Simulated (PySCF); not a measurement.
Gas-phase reaction: 2 C5H8 (cyclic) + 2 CH ⇌ 3 C4H6 (cyclic)

Energies from PySCF, thermal terms from the rigid-rotor harmonic-oscillator model, ideal gas at 1 bar. The comparison is the NASA 1993 polynomial table, which mixes measured and estimated data. † marks an energy on the PBE0/def2-TZVP geometry and frequencies; other levels use their own. Open shells (unrestricted): CH (multiplicity 2); the rest are closed-shell singlets. Spin-orbit splitting is ignored; it lowers the true energy and changes the entropy of CH. The table's entry may be an old estimate for C5H8 (cyclic), CH, C4H6 (cyclic) (not checked at source). Warning, spin contamination: CH (PBE0/def2-TZVP, ωB97M-V/def2-TZVP†).

PBE0/def2-TZVP gives ΔH°(298 K) = -815.6 kJ.

Problem. What does ωB97M-V/def2-TZVP† give, and where does the table lie?

Solution. ωB97M-V/def2-TZVP†: -784.0 kJ. Table: -792.4 kJ.
